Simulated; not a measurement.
## Smallest direct gap on the k points sampled of 2H WS2 at several levels of theory

No measured value is used here.

**Question.** Put these levels in order of the smallest direct gap on the k points sampled that they give for 2H WS2, smallest first: HSE06+SOC, Hartree–Fock, r²SCAN+SOC, r²SCAN0.

**Answer.** r²SCAN+SOC (1.76 eV), HSE06+SOC (2.10 eV), r²SCAN0 (3.02 eV), Hartree–Fock (6.35 eV)

At these levels the smallest gap is indirect and lower: r²SCAN+SOC 1.04, r²SCAN0 2.23, HSE06+SOC 1.44, Hartree–Fock 6.01 eV. Computed values are for a static lattice. Levels without +SOC have no spin–orbit coupling; where heavier elements are present it shifts gaps, mostly down, and can invert bands. The crystal itself was run without spin with r²SCAN0, Hartree–Fock; a magnetic state was not tried in these runs. Values are at the measured cell. Cutoffs and k meshes differ between the levels. The program's density-functional and Hartree–Fock values are scalar-relativistic unless marked +SOC, with PAW data made under PBE.
